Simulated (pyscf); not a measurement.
**Cycloaddition: O=Ga–OH + ethylene (H₂C=CH₂) → cyclic C₂H₅GaO₂ (SMILES [OH][Ga]1[CH2]C[O]1)**

Gas phase, singlet surface, charge 0. Bonds broken: none. Bonds formed: O1–C5, Ga2–C6. Structures and frequencies: ωB97X-D3(BJ)/def2-SVP in PySCF.

Transition state (Å):

```xyz
10

O     -0.4802    -1.6985     0.3676
Ga    -1.9571    -0.8838     0.4116
O     -3.6881    -0.6517     0.6966
H     -4.0161     0.2268     0.4737
C      0.0427     0.3715    -0.3974
C     -1.1149     1.1190    -0.3973
H      0.7433     0.4012     0.4391
H      0.3888    -0.1474    -1.2931
H     -1.3256     1.8097     0.4274
H     -1.6837     1.2552    -1.3243
```

One imaginary mode, 336i cm⁻¹; descent along it reached the two sides named, in the forms told below.

| bond | change | reactant side (Å) | saddle | product side |
|---|---|---|---|---|
| O1–C5 | forms | 3.3 | 2.268 | 1.435 |
| Ga2–C6 | forms | 2.9 | 2.318 | 1.972 |

Electronic energies relative to the separated reactants (kJ/mol):

```json
[
 {"level": "ωB97X-D3(BJ)/def2-TZVP", "barrier": "-0.6", "reaction energy": "-197.5", "reverse barrier": "196.9"},
 {"level": "PBE/def2-TZVP", "barrier": "2.9", "reaction energy": "-156.8", "reverse barrier": "159.8"},
 {"level": "r²SCAN/def2-TZVP", "barrier": "-8.2", "reaction energy": "-176.1", "reverse barrier": "168.0"},
 {"level": "B3LYP-D3(BJ)/def2-TZVP", "barrier": "9.6", "reaction energy": "-157.1", "reverse barrier": "166.8"},
 {"level": "PBE0-D3(BJ)/def2-TZVP", "barrier": "-5.5", "reaction energy": "-196.7", "reverse barrier": "191.2"},
 {"level": "M06-2X/def2-TZVP", "barrier": "-3.5", "reaction energy": "-201.1", "reverse barrier": "197.6"},
 {"level": "ωB97M-D3(BJ)/def2-TZVP", "barrier": "9.8", "reaction energy": "-177.3", "reverse barrier": "187.1"},
 {"level": "HF/def2-TZVP", "barrier": "33.2", "reaction energy": "-186.2", "reverse barrier": "219.4"}
]
```

With ωB97M-D3(BJ)/def2-TZVP energies and thermal terms (ideal gas, 1 atm, RRHO with modes under 100 cm⁻¹ raised to 100, one conformer, R ln 2 for chiral ones without a mode under 150 cm⁻¹), in kJ/mol:

| T (K) | ΔH‡ | ΔG‡ | ΔH | ΔG |
|---|---|---|---|---|
| 298 | 11.6 | 55.6 | -167.5 | -119.4 |
| 600 | 13.8 | 99.5 | -165.9 | -70.9 |
| 900 | 16.5 | 141.7 | -162.2 | -24.2 |
| 1200 | 19.2 | 183.0 | -157.6 | +21.1 |

On the reactant side the descent ends in a bound adduct (not fully relaxed), 40.5 kJ/mol under the separated species and 39.9 kJ/mol under the saddle at ωB97X-D3(BJ)/def2-TZVP. At ωB97X-D3(BJ)/def2-TZVP, r²SCAN, PBE0-D3(BJ), M06-2X the saddle lies under the separated reactants, which points to a path from their complex (located at ωB97X-D3(BJ) alone). cyclic C₂H₅GaO₂ (SMILES [OH][Ga]1[CH2]C[O]1) is a four-membered Ga–O–C–C ring with an ordinary covalent Ga–C bond. cyclic C₂H₅GaO₂ (SMILES [OH][Ga]1[CH2]C[O]1) lies 48.6 kJ/mol over its isomer H₂C=CH–Ga(OH)–OH (electronic energy, ωB97M-D3(BJ)/def2-TZVP). This is the saddle that the search found; another between the same sides may lie lower. Elements up to Kr have no core potential and no relativistic terms here.
